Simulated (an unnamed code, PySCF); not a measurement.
Reaction (SMILES): CO (CH4O) -> [CH3] (CH3) + [OH] (HO) (the C-O bond at the site shown breaks; other sites are not compared here)
Geometries: B3LYP-D3(BJ)/def2-TZVP minima from the unnamed code.

Property: bond dissociation energy (enthalpy at 298 K, with B3LYP-D3(BJ) rigid-rotor harmonic-oscillator terms from PySCF), in kcal/mol. Correlated levels leave the core frozen unless marked. Open shells are spin-unrestricted. No spin-orbit coupling. No relativistic terms. CBS marks a two-point X^-3 extrapolation of the correlation energy; Hartree-Fock from the larger set. The bracket is a focal-point correction in the basis named.

From measured enthalpies of formation at 298 K: 92.4 kcal/mol (CO (CH4O) -48.0, ATcT 1.112; [CH3] (CH3) 35.0, ATcT 1.112; [OH] (HO) 9.4, G2/97 table). It holds spin-orbit effects, which the calculations lack, and core correlation, which the frozen-core levels lack. This is an older compilation, not checked against later work.

```csv
level,program,bond dissociation energy (kcal/mol),error against measurement
HF/cc-pVTZ,unnamed code,51.9,-40.5
revPBE-D4/def2-TZVPD,unnamed code + dftd4,89.4,-3.0
revPBE/def2-TZVPD,unnamed code,87.1,-5.3
PBE0/STO-3G,unnamed code,101.1,8.7
PBE0/6-31G*,unnamed code,91.4,-1.0
LC-wPBE/def2-TZVPD,unnamed code,89.5,-2.9
MP2/aug-cc-pVTZ,unnamed code,96.9,4.5
MP2/cc-pVTZ,unnamed code,96.0,3.6
MP2/cc-pwCVTZ,unnamed code,96.1,3.7
MP2/def2-TZVPP,unnamed code,96.2,3.8
MP2/def2-TZVPPD,unnamed code,96.5,4.1
RI-MP2/cc-pVQZ,unnamed code,98.0,5.6
SCS-MP2/STO-3G,unnamed code,82.5,-9.9
SCS-MP2/6-31G*,unnamed code,89.0,-3.4
SCS-MP2/cc-pVQZ,unnamed code,95.2,2.8
CCSD/def2-SVP,unnamed code,85.5,-6.9
CCSD(T)/6-31G,unnamed code,70.5,-21.9
CCSD(T) with core electrons/cc-pwCVTZ,unnamed code,89.5,-2.9
CCSDT/cc-pVDZ,unnamed code,84.6,-7.8
"RI-MP2/CBS(def2-TZVPP,def2-QZVPP)+[CCSD(T)-MP2]/def2-TZVPP",unnamed code,92.4,0.0
"CCSD(T)/CBS(cc-pVTZ,cc-pVQZ)",unnamed code,92.2,-0.2
```
